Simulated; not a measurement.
Input (PBE0/def2-TZVPD):

Input:
```yaml
crystal:
  periodic: [false, false, false]
  atoms:
    - {symbol: Si, position_ang: [-0.00000000, 0.00000000, -0.00000000]}
    - {symbol: F, position_ang: [0.90266225, 0.93537042, 0.87570553]}
    - {symbol: F, position_ang: [-0.88062488, -0.89967856, 0.93362490]}
    - {symbol: F, position_ang: [-0.92886782, 0.87391074, -0.91107724]}
    - {symbol: F, position_ang: [0.90683044, -0.90960260, -0.89825319]}
basis:
  gaussian:
    orbitals: def2-TZVPD
hamiltonian:
  xc: {name: PBE0}
magnetization: {spin_polarized: true, initial_magnetization: 2}
```

Output:

```
Functional definition: PBE0
integrals: 0.12 GiB planned
1084 factors; their error is unknown
mean field: 1.54 GiB planned
mean field evaluation 1: about -18730.9555 eV, gradient 3.0e1 eV
mean field evaluation 2: about -18726.1810 eV, gradient 5.0e1 eV
mean field evaluation 4: about -18733.5121 eV, gradient 1.2e0 eV
mean field evaluation 8: about -18733.5199 eV, gradient 1.5e-1 eV
mean field evaluation 16: about -18733.5567 eV, gradient 2.2e-3 eV
mean field evaluation 32: about -18733.5869 eV, gradient 9.0e-3 eV
mean field evaluation 64: about -18733.5500 eV, gradient 1.9e-1 eV
mean field -18733.58686758 eV, -688.4466193022 hartree, gradient 3.1e-6 eV, S^2 2.005415; 8 other end points of the search recorded, 0 dependent functions left out
reference -18733.58690232 eV, -688.4466205791 hartree; 26, 24 occupied and 177, 179 virtual orbitals, 1084 factors
Total energy: -18733.58690232 eV, -688.4466205791 hartree
```

This state (charge 0, triplet) is run at the relaxed geometry of the species with charge 0 and multiplicity 1, and is a spin state other than that species' own.
